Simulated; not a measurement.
Input:

Input:
```yaml
crystal:
  periodic: [false, false, false]
  atoms:
    - {symbol: C, position_ang: [1.18117604, -0.36779598, 0.01854416]}
    - {symbol: C, position_ang: [-0.00115998, 0.51798809, -0.05691682]}
    - {symbol: O, position_ang: [-1.20555268, -0.12470547, 0.10015001]}
    - {symbol: H, position_ang: [-1.92525557, 0.50464161, -0.01377086]}
    - {symbol: H, position_ang: [-0.00116302, 1.40815434, -0.67836497]}
    - {symbol: H, position_ang: [2.09806429, 0.22204659, -0.00681776]}
    - {symbol: H, position_ang: [1.17235960, -0.95240933, 0.94267001]}
    - {symbol: H, position_ang: [1.22031985, -1.08594199, -0.81468055]}
basis:
  gaussian:
    orbitals: 6-31G*
hamiltonian:
  xc: {name: PBE0}
magnetization: {spin_polarized: true, initial_magnetization: 1}
```

Which total energy does the run end on?

-154.19463 Eh (PBE0/6-31G*).

It need not be the lowest isomer of its formula.
